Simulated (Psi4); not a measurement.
# SiH2O2 (SMILES O[Si]O): MN15/aug-cc-pVDZ (sweep point 5)

What is the vertical electron affinity of SiH2O2 at MN15/aug-cc-pVDZ (sweep point 5)? 

The results are computed with Psi4 1.11.

4 further runs of the same task are left out: 4 set aside as unsound or not needed.

### 1 The molecule

SiH2O2: 5 atoms, total charge 0, spin state singlet. As SMILES, `O[Si]O`. Geometry: relaxed at PBE0-D4/def2-TZVP. This is one conformer, not always the lowest.

Bond lengths: O1–Si2 1.642 Å, Si2–O3 1.663 Å, O1–H4 0.964 Å, O3–H5 0.960 Å. Angles: O1–Si2–O3 99.4°, Si2–O1–H4 117.5°, Si2–O3–H5 116.1°.

### 2 The energy at MN15/aug-cc-pVDZ (sweep point 5)

job.inp

```
memory 1600 mb

molecule {
  0 1
  O     -1.443200    -0.105600    -0.275000
  Si    -0.212000    -0.791300     0.567700
  O      1.036000     0.187500     0.068600
  H     -1.231900     0.648900    -0.836100
  H      1.901100    -0.013100     0.433400
  units angstrom
  symmetry c1
}

set puream true
set scf_type pk
set dft_radial_points 75
set dft_spherical_points 302

energy('mn15/aug-cc-pVDZ')
```

Started as:

```
psi4 -n 1 job.inp job.out
```

job.out:

```text
Psi4 1.11 release

   => Loading Basis Set <=

    Name: AUG-CC-PVDZ
    Role: ORBITAL
    Keyword: BASIS

         ---------------------------------------------------------
                                   SCF
                              RKS Reference
                        1 Threads,   1525 MiB Core
         ---------------------------------------------------------

  ==> Geometry <==

    Molecular point group: c1
    Full point group: C1

    Geometry (in Angstrom), charge = 0, multiplicity = 1:

       Center              X                  Y                   Z               Mass
    ------------   -----------------  -----------------  -----------------  -----------------
         O           -1.253310611428     0.220095381311    -0.471431543937    15.994914619570
         SI          -0.022110611428    -0.465604618689     0.371268456063    27.976926534650
         O            1.225889388572     0.513195381311    -0.127831543937    15.994914619570
         H           -1.042010611428     0.974595381311    -1.032531543937     1.007825032230
         H            2.090989388572     0.312595381311     0.236968456063     1.007825032230

  Running in c1 symmetry.

  Rotational constants: A =      0.88367  B =      0.29831  C =      0.22302 [cm^-1]
  Rotational constants: A =  26491.62964  B =   8942.99920  C =   6685.96318 [MHz]
  Nuclear repulsion =  103.646253627355790

  Charge       = 0
  Multiplicity = 1
  Electrons    = 32
  Nalpha       = 16
  Nbeta        = 16

  ==> Algorithm <==

  SCF Algorithm Type is PK.
  DIIS enabled.
  MOM disabled.
  Fractional occupation disabled.
  Guess Type is SAD.
  Energy threshold   = 1.00e-06
  Density threshold  = 1.00e-06
  Integral threshold = 1.00e-12

  ==> Primary Basis <==

  Basis Set: AUG-CC-PVDZ
    Blend: AUG-CC-PVDZ
    Number of shells: 39
    Number of basis functions: 91
    Number of Cartesian functions: 97
    Spherical Harmonics?: true
    Max angular momentum: 2

  ==> DFT Potential <==

   => LibXC <=

    Version 7.1.2

   => Composite Functional: MN15 <=

   MN15 Hybrid Meta-GGA Exchange-Correlation Functional

    Deriv               =              1
    GGA                 =           TRUE
    Meta                =           TRUE

    Exchange Hybrid     =           TRUE
    MP2 Hybrid          =          FALSE

   => Exchange Functionals <=

    1.0000   XC_HYB_MGGA_X_MN15

   => Exact (HF) Exchange <=

    0.4400               HF

   => Correlation Functionals <=

    1.0000   XC_MGGA_C_MN15

   => LibXC Density Thresholds  <==

    XC_MGGA_C_MN15:  1.00E-15
    XC_HYB_MGGA_X_MN15:  1.00E-15

   => Molecular Quadrature <=

    Radial Scheme          =       TREUTLER
    Pruning Scheme         =           NONE
    Nuclear Scheme         =       TREUTLER

    Blocking Scheme        =         OCTREE
    BS radius alpha        =              1
    Pruning alpha          =              1
    Radial Points          =             75
    Spherical Points       =            302
    Total Points           =         110176
    Total Blocks           =            875
    Max Points             =            255
    Max Functions          =             91
    Weights Tolerance      =       1.00E-15

  ==> Integral Setup <==

  Using in-core PK algorithm.
   Calculation information:
      Number of atoms:                   5
      Number of AO shells:              39
      Number of primitives:            117
      Number of atomic orbitals:        97
      Number of basis functions:        91

      Integral cutoff                 1.00e-12
      Number of threads:                 1

  Performing in-core PK
  Using 17526782 doubles for integral storage.
  We computed 304356 shell quartets total.
  Whereas there are 304590 unique shell quartets.

  ==> DiskJK: Disk-Based J/K Matrices <==

    J tasked:                  Yes
    K tasked:                  Yes
    wK tasked:                  No
    Memory [MiB]:              523
    Schwarz Cutoff:          1E-12

  Cached 50.1% of DFT collocation blocks in 0.354 [GiB].

  Minimum eigenvalue in the overlap matrix is 8.8585999823E-04.
  Reciprocal condition number of the overlap matrix is 1.2217492205E-04.
    Using symmetric orthogonalization.

  ==> Pre-Iterations <==

  SCF Guess: Superposition of Atomic Densities via on-the-fly atomic UHF (no occupation information).

   -------------------------
    Irrep   Nso     Nmo
   -------------------------
     A         91      91
   -------------------------
    Total      91      91
   -------------------------

  ==> Iterations <==

                        Total Energy        Delta E     RMS |[F,P]|

   @RKS iter SAD:  -440.27826905276083   -4.40278e+02   0.00000e+00
   @RKS iter   1:  -440.61979317219425   -3.41524e-01   1.04235e-02 DIIS/ADIIS
   @RKS iter   2:  -440.09261216726429    5.27181e-01   1.63531e-02 DIIS/ADIIS
   @RKS iter   3:  -440.95603232511826   -8.63420e-01   5.72022e-04 DIIS/ADIIS
   @RKS iter   4:  -440.95723958377289   -1.20726e-03   2.56526e-04 DIIS/ADIIS
   @RKS iter   5:  -440.95742120521101   -1.81621e-04   1.43626e-04 DIIS/ADIIS
   @RKS iter   6:  -440.95748205375872   -6.08485e-05   3.08360e-05 DIIS
   @RKS iter   7:  -440.95748515928977   -3.10553e-06   2.53323e-06 DIIS
   @RKS iter   8:  -440.95748519595264   -3.66629e-08   5.93647e-07 DIIS
  Energy and wave function converged.

  ==> Post-Iterations <==

   Electrons on quadrature grid:
      Ntotal   =   31.9999945244 ; deviation = -5.476e-06

    Orbital Energies [Eh]
    ---------------------

    Doubly Occupied:

       1A    -65.328361     2A    -18.855694     3A    -18.848908
       4A     -5.191101     5A     -3.721193     6A     -3.717882
       7A     -3.712456     8A     -1.075287     9A     -1.045779
      10A     -0.616919    11A     -0.575266    12A     -0.458298
      13A     -0.430994    14A     -0.421649    15A     -0.386544
      16A     -0.283591

    Virtual:

      17A     -0.025938    18A      0.021430    19A      0.034199
      20A      0.057019    21A      0.073222    22A      0.079845
      23A      0.098111    24A      0.111350    25A      0.141864
      26A      0.150986    27A      0.172038    28A      0.178370
      29A      0.189949    30A      0.195097    31A      0.228623
      32A      0.233337    33A      0.250467    34A      0.251070
      35A      0.278167    36A      0.319492    37A      0.332069
      38A      0.341229    39A      0.349235    40A      0.360892
      41A      0.361686    42A      0.430019    43A      0.440236
      44A      0.464219    45A      0.498322    46A      0.521332
      47A      0.547538    48A      0.574732    49A      0.592043
      50A      0.603915    51A      0.619943    52A      0.627587
      53A      0.719373    54A      0.765042    55A      0.809386
      56A      0.839199    57A      0.896597    58A      0.917245
      59A      0.983028    60A      0.986353    61A      1.059683
      62A      1.064002    63A      1.074185    64A      1.136472
      65A      1.223211    66A      1.234547    67A      1.296608
      68A      1.296679    69A      1.358740    70A      1.473880
      71A      1.519427    72A      1.813734    73A      1.904093
      74A      1.978195    75A      2.036447    76A      2.148883
      77A      2.164423    78A      2.359375    79A      2.388438
      80A      2.581944    81A      2.620625    82A      3.223320
      83A      3.242135    84A      3.263307    85A      3.282649
      86A      3.295556    87A      3.303577    88A      3.333210
      89A      3.345761    90A      3.758379    91A      3.788913

    Final Occupation by Irrep:
              A
    DOCC [    16 ]
    NA   [    16 ]
    NB   [    16 ]

  @RKS Final Energy:  -440.95748519595264

   => Energetics <=

    Nuclear Repulsion Energy =            103.6462536273557902
    One-Electron Energy =                -815.6909058111455124
    Two-Electron Energy =                 293.1719537078001281
    DFT Exchange-Correlation Energy =     -22.0847867199630663
    Empirical Dispersion Energy =           0.0000000000000000
    VV10 Nonlocal Energy =                  0.0000000000000000
    Total Energy =                       -440.9574851959526427

Computation Completed

Properties will be evaluated at   0.000000,   0.000000,   0.000000 [a0]

Properties computed using the SCF density matrix

 Multipole Moments:

 ------------------------------------------------------------------------------------
     Multipole            Electronic (a.u.)      Nuclear  (a.u.)        Total (a.u.)
 ------------------------------------------------------------------------------------

 L = 1.  Multiply by 2.5417464519 to convert [e a0] to [Debye]
 Dipole X            :         -0.3293130            0.9827718            0.6534588
 Dipole Y            :         -0.9360444            1.2000747            0.2640304
 Dipole Z            :          0.6797895           -0.7406014           -0.0608119
 Magnitude           :                                                    0.7074027

 ------------------------------------------------------------------------------------

	total time  =          9 seconds =       0.15 minutes

    Psi4 run time: 0:00:09.24
```

Wall time 10 s (1 thread of Intel Xeon Platinum 8488C (Sapphire Rapids), shared host); peak memory 0.79 GiB.

(Part 1 of 2 ends here.)
